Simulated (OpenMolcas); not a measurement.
# NH2 (SMILES [NH2]), step by step

Aim: a series of 9 runs (ROHF/3-21G, CASSCF(7,6)/3-21G, CASPT2(7,6)/3-21G, CASPT2[IPEA 0](7,6)/3-21G, SC-NEVPT2(7,6)/3-21G, PC-NEVPT2(7,6)/3-21G, MC-PDFT[tPBE](7,6)/3-21G, MRCI(7,6)/3-21G, and more) of NH2. 

The results are computed with OpenMolcas 26.06.

## 1. The system as given

NH2: 3 atoms, total charge 0, spin state doublet. SMILES: `[NH2]`. The N1–H2 distance was set to 1.775 Å, away from the relaxed value. At this shape a bond of the SMILES string is far longer than usual.

Bond lengths: N1–H3 1.014 Å. A long bond or contact: N1–H2 1.775 Å.

## 2. A single-point energy at ROHF/3-21G (run 1)

Contents of step1.inp:

```
&GATEWAY
  BasLib
  $CurrDir
  BasisSet
  N.3-21G....
  N1 0.420874 -0.934023 0.133928 angstrom
  End of Basis
  BasisSet
  H.3-21G....
  H2 0.155580 0.820260 0.174790 angstrom
  H3 -0.349066 -1.389853 -0.343732 angstrom
  End of Basis

&SEWARD

&SCF
  UHF
  Spin
  2
  PrOrbitals
  1 1

&RASSCF
  FileOrb
  $Project.UnaOrb
  Spin
  2
  Nactel
  1 0 0
  Inactive
  4
  Ras2
  1
  OutOrbitals
  Canonical
  OrbListing
  Nothing
```

The basis set 3-21G is read from a file made from the Basis Set Exchange's data (not shown).

Started as:

```console
$ export MOLCAS_MEM=1860
$ pymolcas step1.inp > step1.log
```

Standard output:

```text
--- Start Module: gateway ---
[...]
--- Stop Module: gateway /rc=_RC_ALL_IS_WELL_ ---
[...]
      Basis functions           13
[...]
--- Start Module: scf ---
[...]
       Convergence after  26 Iterations
[...]
::    Total SCF energy                                -55.1303581807
[...]
      Total spin, S                                     0.7925742148
[...]
--- Stop Module: scf /rc=_RC_ALL_IS_WELL_ ---
[...]
--- Start Module: rasscf ---
[...]
      Number of active orbitals                  1
[...]
      Spin quantum number                      0.5
[...]
      Active orbitals                            1
[...]
      Number of CSFs                             1
[...]
      Number of root(s) required                 1
[...]
      Convergence after 12 iterations
[...]
      printout of CI-coefficients larger than  0.05 for root  1
      energy=     -55.108288
      conf/sym  1     Coeff  Weight
             1  u   1.00000 1.00000
      Natural orbitals and occupation numbers for root  1
      sym 1:   1.000000
      ************************************************************************************************************************
      *                                                    Final results                                                     *
[...]
::    RASSCF root number  1 Total energy:    -55.10828847
[...]
      Total electronic charge=    9.000000
      Total            charge=   -0.000000
[...]
      Dipole Moment (debye):
      Origin of the operator (angstrom)=    0.3557   -0.8523    0.1064
                   X= -1.6175E+00               Y= -3.2771E-02               Z= -9.0409E-01           Total=  1.8533E+00
      Quadrupole Moment (debye*angstrom):
[...]
--- Stop Module: rasscf /rc=_RC_ALL_IS_WELL_ ---
[...]
```

It took 5.1 s on 1 thread of AMD EPYC 7R43 (Zen 3), shared host; peak memory 0.37 GiB.

## 3. A single-point energy at CASSCF(7,6)/3-21G (run 2)

Contents of step2.inp:

```
* H2N CASSCF

&gateway
 baslib=$CurrDir
 basisset
 N.3-21G....
 N1 0.420874 -0.934023 0.133928 angstrom
 End of Basis
 basisset
 H.3-21G....
 H2 0.155580 0.820260 0.174790 angstrom
 H3 -0.349066 -1.389853 -0.343732 angstrom
 End of Basis

&seward

&rasscf
 fileorb=$CurrDir/step1.RasOrb
 spin=2
 nactel=7 0 0
 inactive=1
 ras2=6
 orblisting=Nothing
 orbappear=Compact
```

The basis set 3-21G is read from a file made from the Basis Set Exchange's data (not shown).

Started as:

```console
$ export MOLCAS_MEM=1860
$ pymolcas step2.inp > step2.log
```

Standard output:

```text
--- Start Module: gateway ---
[...]
--- Stop Module: gateway /rc=_RC_ALL_IS_WELL_ ---
--- Start Module: seward ---
[...]
      Basis functions           13
--- Stop Module: seward /rc=_RC_ALL_IS_WELL_ ---
[...]
--- Start Module: rasscf ---
[...]
      Number of active orbitals                  6
[...]
      Spin quantum number                      0.5
[...]
      Active orbitals                            6
[...]
      Number of CSFs                           210
[...]
      Number of root(s) required                 1
[...]
      Convergence after 10 iterations
[...]
      printout of CI-coefficients larger than  0.05 for root  1
      energy=     -55.209541
      conf/sym  111111     Coeff  Weight
             1  222u00   0.91280 0.83320
             5  22udu0  -0.17250 0.02976
             6  22uud0  -0.09904 0.00981
            32  220u20   0.33243 0.11051
            61  202u02   0.09294 0.00864
      Natural orbitals and occupation numbers for root  1
      sym 1:   1.996701   1.974878   1.732709   1.000000   0.268933   0.026780
      ************************************************************************************************************************
      *                                                    Final results                                                     *
[...]
::    RASSCF root number  1 Total energy:    -55.20954130
[...]
      Total electronic charge=    9.000000
      Total            charge=   -0.000000
[...]
      Dipole Moment (debye):
      Origin of the operator (angstrom)=    0.3557   -0.8523    0.1064
                   X= -1.4525E+00               Y= -3.1717E-01               Z= -8.4275E-01           Total=  1.7089E+00
      Quadrupole Moment (debye*angstrom):
[...]
--- Stop Module: rasscf /rc=_RC_ALL_IS_WELL_ ---
[...]
```

Wall time 3.9 s (1 thread of AMD EPYC 7R43 (Zen 3), shared host); peak memory 0.37 GiB.

Runs 3 to 5 aren't shown in full; the table further down has their settings and results.

## 4. The energy at PC-NEVPT2(7,6)/3-21G (run 6)

Contents of step6.input:

```
* H2N NEVPT2
>>> EXPORT MOLCAS_PRINT=2

&gateway
  baslib=$CurrDir
  basisset
  N.3-21G....
  N1 0.420874 -0.934023 0.133928 angstrom
  End of Basis
  basisset
  H.3-21G....
  H2 0.155580 0.820260 0.174790 angstrom
  H3 -0.349066 -1.389853 -0.343732 angstrom
  End of Basis

&seward

&rasscf
  fileorb=$CurrDir/step2.RasOrb
  spin=2
  nactel=7 0 0
  inactive=1
  ras2=6
  orblisting=Nothing
  orbappear=Compact

&caspt2
  pc-nevpt2
  frozen=1
```

The basis set 3-21G is read from a file made from the Basis Set Exchange's data (not shown).

Started as:

```console
$ export MOLCAS_MEM=1860
$ pymolcas step6.input > step6.log
```

Standard output:

```text
--- Start Module: gateway ---
[...]
--- Stop Module: gateway /rc=_RC_ALL_IS_WELL_ ---
[...]
      Basis functions           13
[...]
--- Start Module: rasscf ---
[...]
      Number of active orbitals                  6
[...]
      Spin quantum number                      0.5
[...]
      Active orbitals                            6
[...]
      Number of CSFs                           210
[...]
      Number of root(s) required                 1
[...]
      Convergence after  4 iterations
[...]
      printout of CI-coefficients larger than  0.05 for root  1
      energy=     -55.209541
      conf/sym  111111     Coeff  Weight
             1  222u00  -0.91280 0.83320
             5  22udu0   0.17250 0.02976
             6  22uud0   0.09904 0.00981
            32  220u20  -0.33243 0.11051
            61  202u02  -0.09294 0.00864
      Natural orbitals and occupation numbers for root  1
      sym 1:   1.996701   1.974878   1.732711   1.000000   0.268931   0.026780
      ************************************************************************************************************************
      *                                                    Final results                                                     *
[...]
::    RASSCF root number  1 Total energy:    -55.20954130
[...]
      Total electronic charge=    9.000000
      Total            charge=   -0.000000
[...]
      Dipole Moment (debye):
      Origin of the operator (angstrom)=    0.3557   -0.8523    0.1064
                   X= -1.4525E+00               Y= -3.1716E-01               Z= -8.4275E-01           Total=  1.7089E+00
      Quadrupole Moment (debye*angstrom):
[...]
--- Stop Module: rasscf /rc=_RC_ALL_IS_WELL_ ---
[...]
--- Start Module: caspt2 ---
[...]
 ###    WARNING: User changed nr of frozen orbitals.                         ###
 ###############################################################################
[...]
      E2 (Variational):          -0.0378610869
[...]
      E2 (Variational):          -0.0372014759
      Total energy:             -55.2467427796
[...]
      Reference weight:           0.99057
[...]
::    PC-NEVPT2 Root  1     Total energy:    -55.24740239
[...]
--- Stop Module: caspt2 /rc=_RC_ALL_IS_WELL_ ---
[...]
```

Wall time 3.9 s (1 thread of AMD EPYC 7R43 (Zen 3), shared host); peak memory 0.37 GiB.

Runs 7 to 8 aren't shown in full; the table further down has their settings and results.

## 5. The energy at MRACPF(7,6)/3-21G (run 9)

Contents of step9.inp:

```
&GATEWAY
  BasLib
  $CurrDir
  BasisSet
  N.3-21G....
  N1 0.420874 -0.934023 0.133928 angstrom
  End of Basis
  BasisSet
  H.3-21G....
  H2 0.155580 0.820260 0.174790 angstrom
  H3 -0.349066 -1.389853 -0.343732 angstrom
  End of Basis

&SEWARD

&RASSCF
  FileOrb
  $CurrDir/step2.RasOrb
  Spin
  2
  Nactel
  7 0 0
  Inactive
  1
  Ras2
  6
  OrbListing
  Nothing
  OrbAppear
  Compact

&MOTRA
  LumOrb
  Frozen
  1

&GUGA
  Electrons
  7
  Spin
  2
  Inactive
  0
  Active
  6
  CIAll
  1

&MRCI
  ACPF
```

The basis set 3-21G is read from a file made from the Basis Set Exchange's data (not shown).

Started as:

```console
$ export MOLCAS_MEM=1860
$ pymolcas step9.inp > step9.log
```

Standard output:

```text
--- Start Module: gateway ---
[...]
--- Stop Module: gateway /rc=_RC_ALL_IS_WELL_ ---
[...]
      Basis functions           13
[...]
      Number of active orbitals                  6
[...]
      Spin quantum number                      0.5
[...]
      Active orbitals                            6
[...]
      Number of CSFs                           210
[...]
      Number of root(s) required                 1
[...]
      Convergence after  4 iterations
[...]
      printout of CI-coefficients larger than  0.05 for root  1
      energy=     -55.209541
      conf/sym  111111     Coeff  Weight
             1  222u00  -0.91280 0.83320
             5  22udu0   0.17250 0.02976
             6  22uud0   0.09904 0.00981
            32  220u20  -0.33243 0.11051
            61  202u02  -0.09294 0.00864
      Natural orbitals and occupation numbers for root  1
      sym 1:   1.996701   1.974878   1.732711   1.000000   0.268931   0.026780
      ************************************************************************************************************************
      *                                                    Final results                                                     *
[...]
::    RASSCF root number  1 Total energy:    -55.20954130
[...]
      Dipole Moment (debye):
      Origin of the operator (angstrom)=    0.3557   -0.8523    0.1064
                   X= -1.4525E+00               Y= -3.1716E-01               Z= -8.4275E-01           Total=  1.7089E+00
      Quadrupole Moment (debye*angstrom):
[...]
      *** WARNING: Default frozen orbitals is overwritten by user input.
      *** Default values:   1
[...]
--- Start Module: guga ---
[...]
--- Stop Module: guga /rc=_RC_ALL_IS_WELL_ ---
--- Start Module: mrci ---
[...]
       USE THE DEFAULT ACPF G-VALUE GFAC=  0.28571428571428570
[...]
    MR ACPF CALCULATION.
[...]
            REFERENCE CI ENERGY:   -55.20954130
[...]
        ACPF CORRELATION ENERGY:    -0.04589089
                    ACPF ENERGY:   -55.25543220
[...]
      Total electronic charge=    9.000000
      Total            charge=   -0.000000
[...]
  ACPF State   1     Total energy:    -55.25543220
[...]
--- Stop Module: mrci /rc=_RC_ALL_IS_WELL_ ---
[...]
```

Wall time 4.2 s (1 thread of AMD EPYC 7R43 (Zen 3), shared host); peak memory 0.37 GiB.

## 6. Overview of the runs

```
run                      level   active rule  inactive  energy (Eh)  dipole moment (D) of the reference  wall time
  1                 ROHF/3-21G             –         –   -55.108288                                1.85      5.1 s
  2          CASSCF(7,6)/3-21G  full valence         1   -55.209541                                1.71      3.9 s
  3          CASPT2(7,6)/3-21G  full valence         1   -55.250072                                1.71      3.6 s
  4  CASPT2[IPEA 0](7,6)/3-21G  full valence         1   -55.251044                                1.71      3.6 s
  5       SC-NEVPT2(7,6)/3-21G  full valence         1   -55.246743                                1.71      3.6 s
  6       PC-NEVPT2(7,6)/3-21G  full valence         1   -55.247402                                1.71      3.9 s
  7   MC-PDFT[tPBE](7,6)/3-21G  full valence         1   -55.372998                                1.71      3.9 s
  8            MRCI(7,6)/3-21G  full valence         1   -55.254959                                1.71      4.2 s
  9          MRACPF(7,6)/3-21G  full valence         1   -55.255432                                1.71      4.2 s
```

## 7. What came out

```
                                                quantity         value
                  run 9, MRACPF(7,6)/3-21G: total energy  -55.25543 Eh
run 9, MRACPF(7,6)/3-21G: dipole moment (CASSCF density)        1.71 D
```

In words: Below the ROHF energy at the same shape and in the same basis (3-21G): CASSCF(7,6) -101.3 mEh; CASPT2(7,6) -141.8 mEh; CASPT2[IPEA 0](7,6) -142.8 mEh; SC-NEVPT2(7,6) -138.5 mEh; PC-NEVPT2(7,6) -139.1 mEh; MRCI(7,6) -146.7 mEh. Active-space methods hold only the correlation inside their space unless a perturbation or CI step follows. All runs together took 36 s, the longest 5.1 s.
